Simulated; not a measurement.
Results of PBE (plane waves, PAW) for SbSI (Pnma, No. 62).

Run with plane-wave cutoff 500 eV, scalar-relativistic PAW data made under PBE.

Computed at the level's own relaxed cell.

**Question.** What does this level give for the equilibrium volume per atom?

**Answer.** 
- equilibrium volume per atom = 34.09 Å³/atom

Note: the cell comes from a level without a dispersion term, which matters for the spacing of layers, chains or molecules; the volume lies 15 % above that of the published cell.

Spin–orbit coupling is not included.

The result took roughly 50 core-minutes.

The program is a first-principles code.
